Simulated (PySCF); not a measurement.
A mixed set of molecules. Method: PySCF, TDDFT wB97X-D/def2-SVPD, vertical, gas phase, core orbitals frozen in the response. Geometries: GFN2-xTB; one conformer of each isolated species. Triplets are in the Tamm–Dancoff approximation. Ions are computed without counter-ions or solvent.

Task: Rank by computed lowest singlet excitation energy, highest first.
A. `C#C[C+]1CCC=C1F` ([C7H6F]+)
B. `[CH2+]c1cccc(F)c1` ([C7H6F]+)
C. `c1(CN)ccccc1` (C7H9N)
D. `CO[C@@H](C)[C@H](C)F` (C5H11FO)
E. `P=S` (HPS)
F. `O=[P@@H]1CCC=C1F` (C4H6FOP)
G. `[H]/N=C\[C@@H]1C[SiH2][C@H]1C` (C5H11NSi)
H. `C/N=C\[C@H]1CC[SiH2]1` (C5H11NSi)

Result: D (7.69 eV), F (6.27 eV), C (5.46 eV), G (5.15 eV), H (4.88 eV), A (3.21 eV), B (2.95 eV), E (1.52 eV).

```tsv
SMILES	S1 (eV)	α (au)	T1 (eV)	f (S1)	HOMO (eV)	S1 mainly
CO[C@@H](C)[C@H](C)F	7.69	67.4	7.62	0.010	-9.31	H→L (47%)
O=[P@@H]1CCC=C1F	6.27	68.8	4.32	0.023	-9.73	H→L (62%)
NCc1ccccc1	5.46	88.0	4.24	0.002	-8.57	H→L (47%)
[H]/N=C\[C@@H]1C[SiH2][C@H]1C	5.15	91.5	4.44	0.003	-9.01	H→L (64%)
C/N=C\[C@H]1CC[SiH2]1	4.88	91.2	4.20	0.002	-8.55	H→L (50%)
C#C[C+]1CCC=C1F	3.21	83.5	2.12	0.000	-14.79	H-1→L (97%)
[CH2+]c1cccc(F)c1	2.95	79.5	1.80	0.034	-14.56	H→L (97%)
P=S	1.52	45.6	0.95	0.001	-8.74	H→L (100%)
```

H and L stand for HOMO and LUMO.

Mean S1 by what the SMILES shows (count): a double or triple bond but no aromatic ring 4.21 eV (5); an aromatic ring 4.20 eV (2).

- `CO[C@@H](C)[C@H](C)F`: Löwdin shares by element: HOMO oxygen 54%, carbon 26% or more (atoms not listed hold the other 20%); LUMO carbon 32% or more, hydrogen 16% or more (atoms not listed hold the other 52%).
- `O=[P@@H]1CCC=C1F`: Löwdin shares by element: HOMO carbon 41% or more, oxygen 20%, fluorine 9% (atoms not listed hold the other 30%); LUMO carbon 58% or more, phosphorus 13%, hydrogen 5% or more (atoms not listed hold the other 24%).
- `NCc1ccccc1`: Löwdin shares by element: HOMO nitrogen 41%, carbon 31% or more (atoms not listed hold the other 28%); LUMO (one of a set within 0.03 eV) carbon 72% or more (atoms not listed hold the other 28%).
- `[H]/N=C\[C@@H]1C[SiH2][C@H]1C`: Löwdin shares by element: HOMO nitrogen 46%, carbon 30% or more (atoms not listed hold the other 24%); LUMO carbon 22% or more, silicon 21%, nitrogen 17% (atoms not listed hold the other 39%).
- `C/N=C\[C@H]1CC[SiH2]1`: Löwdin shares by element: HOMO nitrogen 53%, carbon 31% or more (atoms not listed hold the other 17%); LUMO silicon 29%, carbon 21% or more, nitrogen 11% (atoms not listed hold the other 39%).
- `C#C[C+]1CCC=C1F`: Löwdin shares by element: HOMO carbon 69% or more (atoms not listed hold the other 31%); LUMO carbon 74% or more (atoms not listed hold the other 26%).
- `[CH2+]c1cccc(F)c1`: Löwdin shares by element: HOMO carbon 59% or more, fluorine 13% (atoms not listed hold the other 28%); LUMO carbon 73% or more (atoms not listed hold the other 27%).
- `P=S`: Löwdin shares by element: HOMO sulfur 64%, phosphorus 26%, hydrogen 9%; LUMO phosphorus 54%, sulfur 41%, hydrogen 5%.

Cost: 8 timed runs behind this (TDDFT wB97X-D/def2-SVPD; inputs of 3 to 18 atoms) needed 1.1 s to 2.4 min of wall time each (median 55 s), on one thread of various AMD EPYC, Arm Neoverse and Intel Xeon processors (where recorded). Some hosts were shared, so the times are rough.
